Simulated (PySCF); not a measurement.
C4H6, SMILES C1[C@H]2C[C@@H]12, point group C2v.

Force field and properties: PBE0/pcSseg-1 (PySCF, grid level 2). Vibrational terms come from second-order perturbation theory with semi-diagonal cubic constants, by steps of ±0.6 along the normal coordinates of each isotopologue. The parent has the commonest isotopes.

Equilibrium geometry in the parent's principal axes a, b, c (Å):

```
atom      a      b      c
  C1  -1.13   0.00  -0.32
  C2   0.00  -0.74   0.32
  C3   1.13   0.00  -0.32
  C4   0.00   0.74   0.32
  H5  -1.22   0.00  -1.41
  H6  -2.08   0.00   0.21
  H7   0.00  -1.44   1.15
  H8   2.08   0.00   0.21
  H9   1.22   0.00  -1.41
 H10   0.00   1.44   1.15
```

Ground-state constants (MHz). Parent: 17322.0, 9309.9, 8414.7. A species with one ¹³C: 16948.0, 9294.4, 8338.7.

Question: Which position carries the label?

Answer: Moments I = 505379/B are 29.1755, 54.2840, 60.0589 and 29.8193, 54.3747, 60.6068 u Å². With M = 54.0470 u and Δm = 1.0034 u, μ = MΔm/(M + Δm) = 0.9851 u. Kraitchman's equations give |a|, |b|, |c| = 0.051i, 0.741, 0.322 Å. That is C2 or the like C4, whose equilibrium values are 0.000, 0.739, 0.320 Å. An imaginary value marks an atom near a principal plane, where vibrational terms outweigh the coordinate.

Time and hardware: the PySCF run behind this (10 atoms in its input) took 22 min on one thread of Intel Xeon Platinum 8488C, with a peak memory of 0.55 GiB. The host was shared, so the time is rough.
